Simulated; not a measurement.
Input file for the program: SC-NEVPT2 on SA-CASSCF(6,5)/cc-pV(D+d)Z on C4H4S (SMILES c1ccsc1), 2S+1 = 3, a spin state set in the input, which need not be the lowest. Files ending in .json are basis or fitting sets from the Basis Set Exchange.

Input:
```yaml
crystal:
  periodic: [false, false, false]
  atoms:
    - {symbol: C, position_ang: [0.41566334, -1.30810446, 0.59702912]}
    - {symbol: C, position_ang: [-0.90369258, -1.10625505, 0.44709791]}
    - {symbol: C, position_ang: [-1.22167958, 0.16296203, -0.20818450]}
    - {symbol: S, position_ang: [0.22222339, 1.17469358, -0.37404178]}
    - {symbol: C, position_ang: [1.22982011, -0.21209503, 0.07040320]}
    - {symbol: H, position_ang: [0.86190036, -2.18697410, 1.04050236]}
    - {symbol: H, position_ang: [-1.67540388, -1.79878973, 0.75216386]}
    - {symbol: H, position_ang: [-2.06746543, 0.31261399, -0.86578140]}
    - {symbol: H, position_ang: [2.20472705, -0.34099244, -0.38029072]}
basis:
  gaussian:
    orbitals: cc-pV_D+d_Z.json
magnetization: {spin_polarized: false, initial_magnetization: 2}
correlation: {method: sc_nevpt2, electrons: outside_noble_gas, active_space: {window: {electrons: 6, orbitals: 5}, states: [{multiplicity: 1, weights: [1]}, {multiplicity: 3, weights: [1]}]}}
output: {orbitals: {seedname: ./end}}
```

Output:

```
WARN dft: RAYON_NUM_THREADS=6 ignored (pool sized by the plan → 6); use --threads N
Functional definition: HF
integrals: 0.08 GiB planned
1907 factors; integrals over basis functions are off by at most 1.5e-7 eV
mean field: 0.88 GiB planned
mean field evaluation 1: about -14996.8844 eV, gradient 2.4e1 eV
mean field evaluation 2: about -14997.1026 eV, gradient 2.4e1 eV
mean field evaluation 4: about -14999.7526 eV, gradient 4.1e0 eV
mean field evaluation 8: about -14999.8506 eV, gradient 2.4e-1 eV
mean field evaluation 16: about -14999.8513 eV, gradient 1.7e-6 eV
mean field -14999.85125212 eV, -551.2343662510 hartree, gradient 1.7e-6 eV, S^2 2.000000; 0 other end points of the search recorded, 0 dependent functions left out
reference -14999.85125212 eV, -551.2343662510 hartree; 23, 21 occupied and 76, 78 virtual orbitals, 1907 factors
configuration interaction: 0.38 GiB planned
configuration interaction: 0.00 GiB planned
state -15002.34149639 eV, -551.3258810400 hartree
state -15002.34149639 eV, -551.3258810400 hartree; corrected -15019.16569755 eV, -551.9441590289 hartree
configuration interaction: 0.00 GiB planned
state -15000.60403691 eV, -551.2620305817 hartree
state -15000.60403691 eV, -551.2620305817 hartree; corrected -15016.88749822 eV, -551.8604367478 hartree
configuration interaction: 0.00 GiB planned
state -15002.00186472 eV, -551.3133998062 hartree
state -15002.00186472 eV, -551.3133998062 hartree; corrected -15018.90084192 eV, -551.9344257639 hartree
configuration interaction: 0.00 GiB planned
state -15000.25953070 eV, -551.2493702123 hartree
state -15000.25953070 eV, -551.2493702123 hartree; corrected -15016.72822020 eV, -551.8545833882 hartree
state -15002.34149639 eV, -551.3258810400 hartree; corrected -15019.16569755 eV, -551.9441590289 hartree
state -15000.60403691 eV, -551.2620305817 hartree; corrected -15016.88749822 eV, -551.8604367478 hartree
2 active orbitals were swapped for others, from the solution at -15001.13067059 eV, -551.2813840127 hartree to that at -15001.47276382 eV, -551.2939557068 hartree; typed "places" are swapped only where nearly empty or full, and so, without "given_window_search", are "orbital_numbers", "shells" and a window whose orbitals a file names under [Active]
Total energy: -15018.02659789 eV, -551.9022978884 hartree
```

The calculation finished and met its thresholds. The last total energy is the mean of the averaged states.

Cost: roughly 70 core-seconds.
